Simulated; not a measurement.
# Worked example: C2H2F4 + CHF3O → C2H3F3O + CF4

Species: C2H2F4 (norflurane) `FCC(F)(F)F`, singlet; CHF3O `OC(F)(F)F`, singlet; C2H3F3O (2,2,2-trifluoroethanol) `OCC(F)(F)F`, singlet; CF4 `FC(F)(F)F`, singlet. The partners trade F for OH; both sit on C, so the bond types are kept.

Shapes, held fixed at every level: PBE0-D4/def2-TZVP. Flexible molecules stand in one conformer, not always the lowest. Programs: an electronic-structure code. The zero-point and thermal change to 298 K, harmonic and unscaled (PBE0-D4/def2-TZVP), is +0.6 kJ/mol.

At CCSD(T)/CBS estimate; 1 Eh = 2625.50 kJ/mol:

```
species  energy (Eh)
 C2H2F4  -476.471257
  CHF3O  -413.214085
C2H3F3O  -452.459218
    CF4  -437.227218
```

Question: Work out ΔH(298 K) of the reaction at this level.

Answer: 
1. Products less reactants: (-452.459218) + (-437.227218) − [(-476.471257) + (-413.214085)] = -0.001094 Eh = -2.9 kJ/mol.
2. With the thermal change: -2.9 + (+0.6) = -2.3 kJ/mol.

Other levels give -4.2 (MP2/def2-TZVPP) to +0.4 kJ/mol (HF/def2-SVP). No measured value is set beside it here. The CBS estimate extrapolates MP2 from def2-TZVPP and def2-QZVPP and adds CCSD(T) − MP2 in the triple-zeta set, cores frozen. That is about zero within the method's error.

Run times: 24 of the runs behind this (inputs of 5 to 9 atoms) needed 0.75 s to 2.3 min of wall time each (median 3.3 s), on 2 to 4 threads of AMD EPYC 9R45 (where recorded). Some hosts were shared, and the program was a development build.
